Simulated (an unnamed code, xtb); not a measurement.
PBE against CCSD(T) for [CH2]+, multiplicity 2. Each level is taken at its own relaxed geometries (xtb for GFN1-xTB; the unnamed code for the rest; where no basis is named, def2-TZVP; correlated levels with the program's default frozen cores; DFT functionals carry a dispersion term only where D3 is named; B3LYP without a tag has the VWN-RPA local term).

The structure compared is the lowest at CCSD(T) among those that both levels reach and that pass the checks made (modes over 15 cm⁻¹, clear bonding, no singlet with degenerate open orbitals and, where defined, T1 under 0.022 for singlets or 0.03 for open shells and <S²> within 0.1 of the pure value). Its geometry at PBE:

```xyz
3

C     -0.0129     0.1665    -0.1786
H     -1.0366    -0.1320     0.1190
H      1.0494    -0.0344     0.0596
```
Charge +1, spin multiplicity 2.

```csv
quantity,GFN1-xTB,B3LYP/6-31G*,HF/STO-3G,PBE,CAM-B3LYP,MP2,CCSD(T)
mean C–H bond (Å),1.095,1.099,1.132,1.107,1.097,1.092,?
highest mode (cm⁻¹),3026,3284,3556,3155,3239,3314,?
harmonic zero-point energy (kcal/mol),9.52,10.39,11.36,9.94,10.22,10.54,?
```

Question: Estimate the withheld CCSD(T) values from the levels shown.

Answer: 
- mean C–H bond (Å), CCSD(T): 1.097
- highest mode (cm⁻¹), CCSD(T): 3249
- harmonic zero-point energy (kcal/mol), CCSD(T): 10.31

PBE − CCSD(T): mean C–H bond (Å) +0.010; highest mode (cm⁻¹) -94; harmonic zero-point energy (kcal/mol) -0.37.

The ab initio and DFT runs are unrestricted. Only some starts were tried; other isomers or loose complexes may lie lower. Modes are matched by rank, not by symmetry. 

CCSD(T) is a level with limits of its own, so these are differences from it and not errors. Differences are taken before rounding.
Like structures have the same bonds, angles within 12° and torsions within 30°; open shells and d-metal species must also agree within 0.045 Å and 12 % in the top mode, and such a diatomic may not be both longer by over 0.015 Å and stiffer by over 3 % at one level, to screen out the grossest mismatches of electronic state.
GFN1-xTB: This xTB method has no spin polarisation; the multiplicity only sets the occupations.
Bonds are judged by distance (1.2 times the sum of covalent radii, 1.32 for bridging hydrogen, 1.5 where pieces are held stiffly; atoms across a flat four-ring of two O, N, S or halogen bridges, and doubly bridged s-block atoms, are not joined).
